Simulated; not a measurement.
A run for the program: R-B2PLYP/def2-TZVPPD on H2O (SMILES O) with ghost functions. Files ending in .json are basis or fitting sets from the Basis Set Exchange.

Input:
```yaml
crystal:
  periodic: [false, false, false]
  atoms:
    - {symbol: O, position_ang: [0.76908816, 0.68805834, 0.74716409]}
    - {symbol: H, position_ang: [1.57405291, 0.16663466, 0.65640225]}
    - {symbol: H, position_ang: [0.17031394, 0.35819565, 0.06837880]}
basis:
  gaussian:
    orbitals: def2-TZVPPD.json
    ghost_atoms:
      - {symbol: Si, position_ang: [-0.41443872, -1.20324546, 2.98036106]}
      - {symbol: Si, position_ang: [-0.40263784, 1.05231156, 3.63386404]}
      - {symbol: H, position_ang: [0.95857397, -1.68697553, 2.68953560]}
      - {symbol: H, position_ang: [-1.24251474, -1.40743409, 1.76529253]}
      - {symbol: H, position_ang: [-0.97316663, -2.07258879, 4.04811171]}
      - {symbol: H, position_ang: [0.97863920, 1.58464875, 3.66135002]}
      - {symbol: H, position_ang: [-0.96771571, 1.18086658, 5.00287681]}
      - {symbol: H, position_ang: [-1.23491927, 1.86866936, 2.72120219]}
hamiltonian:
  xc: {name: B2PLYP}
magnetization: {spin_polarized: false}
correlation: {electrons: outside_noble_gas}
scf: {lower_state_search: off}
```

Q: Give the final energy of this run.

A: -76.4166 hartree.

Q: How many basis functions does it have, and what does it roughly cost on one machine?

A: 272 functions; very roughly 6 core-seconds.
